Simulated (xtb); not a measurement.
# GFN2-xTB run of C4H3F (SMILES FC=C1C=C1)

Wanted: the harmonic vibrations of C4H3F. 

Program for the calculation: xtb 6.7.1 later snapshot.

5 further runs of the same task are left out: 5 set aside as unsound or not needed.

## 1. The molecule

C4H3F has 8 atoms, charge 0, and is taken as a singlet. SMILES: `FC=C1C=C1`. Geometry: optimised at GFN2-xTB.

Bond lengths: F1–C2 1.366 Å, C2–C3 1.306 Å, C3–C4 1.450 Å, C3–C5 1.455 Å, C4–C5 1.319 Å, C2–H6 1.077 Å, C4–H7 1.062 Å, C5–H8 1.062 Å. Some angles: F1–C2–C3 121.2°, C2–C3–C4 152.8°, C2–C3–C5 153.1°, C4–C3–C5 54.0°, C3–C4–C5 63.2°, C3–C5–C4 62.8°, F1–C2–H6 112.1°, C3–C2–H6 126.8°, C3–C4–H7 146.4°, C5–C4–H7 150.4°.

## 2. Vibrational wavenumbers at GFN2-xTB

detailed.inp

```
$hess
   step=0.0002
$end
```

coord

```
$coord
     -2.172655920005      2.021817980737      3.465379767339  f
     -0.269021411102      2.054491345432      1.722825513299  c
      0.026626241096      0.201860544633      0.119449588338  c
      1.306972382314     -1.042089471425     -1.960496367993  c
     -0.659193164053     -2.221996669119     -0.981410365563  c
      0.871881839380      3.733588596207      1.868126555021  h
      2.806961390997     -0.957996658879     -3.291335991261  h
     -1.911590255888     -3.789675667586     -0.942538699180  h
$end
```

Launch:

```console
$ xtb coord --hess --gfn 2 -I detailed.inp -P 1 | tee run.log
```

Standard output:

```text
* xtb version 6.7.1
[...]
          :  # basis functions                  23          :
[...]
          :  # electrons                        26          :
[...]
          :  Hamiltonian                  GFN2-xTB          :
[...]
          :  net charge                          0          :
          :  unpaired electrons                  0          :
[...]
   *** convergence criteria satisfied after 11 iterations ***
[...]
         ::                     SUMMARY                     ::
         :::::::::::::::::::::::::::::::::::::::::::::::::::::
         :: total energy             -14.685044407013 Eh    ::
         :: gradient norm              0.000196285114 Eh/a0 ::
         :: HOMO-LUMO gap              3.362834181626 eV    ::
         ::.................................................::
         :: SCC energy               -14.908501331381 Eh    ::
         :: -> isotropic ES            0.014882356176 Eh    ::
         :: -> anisotropic ES         -0.001492521884 Eh    ::
         :: -> anisotropic XC          0.005479876319 Eh    ::
         :: -> dispersion             -0.003621411148 Eh    ::
         :: repulsion energy           0.223456924368 Eh    ::
         :: add. restraining           0.000000000000 Eh    ::
         :: total charge              -0.000000000000 e     ::
         :::::::::::::::::::::::::::::::::::::::::::::::::::::
[...]
        13        2.0000           -0.3745392             -10.1917 (HOMO)
        14                         -0.2509571              -6.8289 (LUMO)
[...]
     #   Z          covCN         q      C6AA      α(0)
     1   9          0.786    -0.249    11.753     4.050
     2   6          2.690     0.073    26.354     8.402
     3   6          2.941     0.000    28.023     8.682
     4   6          2.887    -0.014    28.355     8.730
     5   6          2.887    -0.003    28.101     8.691
     6   1          0.926     0.044     2.400     2.422
     7   1          0.927     0.073     2.055     2.242
     8   1          0.927     0.077     2.015     2.220
[...]
     #   Z sym  total        # sym  WBO       # sym  WBO       # sym  WBO
 ---------------------------------------------------------------------------
     1   9      1.046 --     2      0.928
     2   6      3.845 --     3      1.807     6      0.955     1      0.928
     3   6      3.930 --     2      1.807     4      1.015     5      1.009
     4   6      3.937 --     5      1.842     3      1.015     7      0.963
     5   6      3.935 --     4      1.842     3      1.009     8      0.963
     6   1      0.998 --     2      0.955
     7   1      0.995 --     4      0.963
     8   1      0.994 --     5      0.963
 ---------------------------------------------------------------------------
[...]
molecular dipole:
                 x           y           z       tot (Debye)
 q only:        0.601      -0.529      -0.937
   full:        0.692      -0.596      -1.069       3.574
molecular quadrupole (traceless):
[...]
 projected vibrational frequencies (cm⁻¹)
Molecule has the following symmetry elements: (sigma)
It seems to be the Cs point group
eigval :       -0.00    -0.00    -0.00     0.00     0.00     0.00
eigval :      189.48   286.58   365.54   531.31   706.20   716.72
eigval :      748.54   856.92   893.04   949.73   992.49  1092.24
eigval :     1256.20  1619.68  1957.52  3097.49  3226.41  3248.31
 reduced masses (amu)
    1:      5.06    2:      9.51    3:      9.94    4:      7.05    5:      5.69    6:      3.57
[...]
         ::                  THERMODYNAMIC                  ::
         :::::::::::::::::::::::::::::::::::::::::::::::::::::
         :: total free energy         -14.660830860759 Eh   ::
         ::.................................................::
         :: total energy              -14.685044407014 Eh   ::
         :: zero point energy           0.051792776946 Eh   ::
         :: G(RRHO) w/o ZPVE           -0.027579230692 Eh   ::
         :: G(RRHO) contrib.            0.024213546255 Eh   ::
         :::::::::::::::::::::::::::::::::::::::::::::::::::::
[...]
          | TOTAL ENERGY              -14.685044407014 Eh   |
          | TOTAL ENTHALPY            -14.627358677967 Eh   |
          | TOTAL FREE ENERGY         -14.660830860759 Eh   |
          | GRADIENT NORM               0.000196273660 Eh/α |
[...]
```

Standard error:

```text
normal termination of xtb
```

It took 0.099 s on 1 thread of Arm Neoverse V1, shared host.

## 3. Results

At GFN2-xTB:

```
                      quantity         value
                  total energy  -14.68504 Eh
                 dipole moment        3.57 D
                   HOMO energy     -10.19 eV
                   LUMO energy      -6.83 eV
                 HOMO–LUMO gap       3.36 eV
             dispersion energy  -9.51 kJ/mol
mean polarisability (D4 model)    45.4 bohr³
    lowest harmonic wavenumber      189 cm⁻¹
   highest harmonic wavenumber     3248 cm⁻¹
             zero-point energy  136.0 kJ/mol
```

What this shows: All 18 modes are real, so the shape is a minimum at this level.
